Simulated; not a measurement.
Reactions of C3H5NO (`NC1(O)C=C1`).

Computed with an electronic-structure code on PBE0-D4/def2-TZVP structures; ΔE is electronic, products minus reactants. CCSD(T)/CBS is the MP2 limit (def2-TZVPP, def2-QZVPP) plus CCSD(T) − MP2 in def2-TZVPP, frozen cores. This one scheme is used for every species, atoms too. Double bonds are as drawn, so ΔE can hold a change between cis and trans. DFT in def2-TZVPP. B3LYP here is the variant with VWN-RPA as its local correlation; programs differ in this. Open shells (•) are unrestricted, without spin–orbit coupling. Spin–orbit coupling would lower the free atoms: a little for C, O. One conformer a species, not always the lowest.

| reaction | CCSD(T)/def2-SVP (eV) | MP2/CBS(def2) (eV) | B3LYP-D4 (eV) | revPBE-D4 (eV) |
| --- | --- | --- | --- | --- |
| `NC1(O)C=C1` + H₂ → `NC1C=C1` + H₂O | -0.52 | -0.71 | -0.63 | -0.55 |
| `NC1(O)C=C1` → `N/C=C/C=O` | -2.05 | -1.87 | -2.26 | -2.16 |
| `NC1(O)C=C1` → `CCOC#N` | -1.71 | -1.39 | -1.57 | -1.40 |
| `NC1(O)C=C1` → 3 C• + 5 H• + N• + O• | 39.27 | 42.69 | 41.62 | 41.99 |
| `NC1(O)C=C1` + H–F → `NC1(F)C=C1` + H₂O | -0.10 | -0.05 | -0.17 | -0.11 |
| `NC1(O)C=C1` + H₂ → `OC1C=C1` + NH₃ | -0.50 | -0.61 | -0.62 | -0.50 |
| `NC1(O)C=C1` → `N/C=C1/CO1` | -0.17 | -0.10 | -0.34 | -0.39 |
| `NC1(O)C=C1` → `NC1=C(O)C1` | 0.17 | 0.23 | 0.10 | 0.05 |
| `NC1(O)C=C1` → `COC1=NC1` | -0.35 | -0.07 | -0.27 | -0.28 |
| `NC1(O)C=C1` → `CC1=C(O)N1` | 0.86 | 0.90 | 0.76 | 0.67 |

(1) Give the CCSD(T)/CBS values in the same order. (Best estimate.)

Largest T1 diagnostic: 0.016, for `N/C=C/C=O`.

Results:

(1) Computed: -0.70, -1.92, -1.43, 41.55, -0.09, -0.63, -0.16, 0.25, -0.12, 0.88 eV.

Wall-clock times of runs on species here (2 to 10 atoms): CCSD(T)/def2-QZVPP single point (4 runs), 0.15 to 10 s each; PBE-D4/def2-TZVPP single point (14 runs), 0.1 to 4.4 s each; PBE0-D4/def2-TZVP relaxation (14 runs), 0.15 to 57 s each; PBE0-D4/def2-TZVP vibrational analysis (14 runs), 0.15 s to 3.5 min each. They ran on 2 threads of various AMD EPYC, Arm Neoverse and Intel Xeon processors (where recorded). Some hosts were shared, and the program was a development build.
